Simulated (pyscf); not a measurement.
Single points on ωB97X-D3(BJ)/def2-SVP structures (PySCF, gas phase).

Q: For the elementary gas-phase step H₃C–O–Ru(=O)(=O)(=O)–OH → O=Ru(=O)(=O)=O + methanol (H₃C–OH) (singlet surface; O–Ru, H–O broken, H–O formed), what barrier and reaction energy does ωB97M-D3(BJ)/def2-TZVP give, measured from the reactant's lowest minimum found?

A: ΔE‡ = 0.40 eV, ΔE = -0.92 eV. Zero-point energy shifts the barrier by -0.12 eV. It is an elimination, with an imaginary mode of 1149i cm⁻¹. On the product side the descent ends in a complex (not fully relaxed), 0.26 eV under the separated species and 1.54 eV under the saddle at ωB97X-D3(BJ)/def2-TZVP. One saddle was located; it need not be the lowest between these sides. 2 of the closed-shell references are unstable towards spin polarisation; treat their single-reference values with care. Elements past Kr carry the def2 core potentials, without spin-orbit coupling.
